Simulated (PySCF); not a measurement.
CH₃Cl, triplet, at the geometry of the source list (a higher spin typed on purpose: for a closed-shell molecule this is an excited state); PySCF with MN15/def2-SVP.

Starting point, a job that works:

Here is a job for PySCF.
```python
from pyscf import gto, scf, dft

mol = gto.M(
    atom='''
C    -0.149500   -0.008000   -0.003900
Cl    1.620700    0.086600    0.042100
H    -0.435900   -0.647800   -0.832500
H    -0.493700   -0.425300    0.937000
H    -0.541500    0.994500   -0.142800
''',
    basis='def2-svp',
    charge=0,
    spin=2,
    verbose=4,
)

mf = dft.UKS(mol)
mf.xc = 'mn15'
mf.kernel()
```

It converges to -499.45694 Eh.

Edit:
```diff
-mf = dft.UKS(mol)
+mf = dft.RKS(mol)
 mf.xc = 'mn15'
```

Q: What happens when this is run?

A: A restricted method was typed for an open shell. The run ends without an error, but with the result of another method (restricted open-shell): -499.45589 Eh against -499.45694 Eh for the correct input (0.65 kcal/mol).

Edit:
```diff
     atom='''
-C    -0.149500   -0.008000   -0.003900
-Cl    1.620700    0.086600    0.042100
-H    -0.435900   -0.647800   -0.832500
-H    -0.493700   -0.425300    0.937000
-H    -0.541500    0.994500   -0.142800
+C    -0.14950000   -0.00800000   -0.00390000
+Cl    1.62070000    0.08660000    0.04210000
+H    -0.43590000   -0.64780000   -0.83250000
+Hh    -0.49370000   -0.42530000    0.93700000
+H    -0.54150000    0.99450000   -0.14280000
 ''',
```

Q: Predict the outcome of the edited job.

A: The element symbol of atom 4 was typed as Hh. The program stops before any SCF cycle: `RuntimeError: Unsupported atom symbol HH`.

Edit:
```diff
 mf.xc = 'mn15'
+mf.disp = 'd3-bj'
 mf.kernel()
```

Q: Predict the outcome of the edited job.

A: The dispersion key is misspelt. The program stops before any SCF cycle: `ValueError: Unknown dispersion version d3-bj.`.

Edit:
```diff
     charge=0,
-    spin=2,
+    spin=4,
 )
```

Q: What does the program do after this edit?

A: The spin was typed as 4, another state of the same parity. The run ends without an error, but with the wrong result: -499.09315 Eh against -499.45694 Eh for the correct input (228.3 kcal/mol). Signs: electrons (alpha, beta) 15, 11 in place of 14, 12; <S^2> 6.00 in place of 2.00.
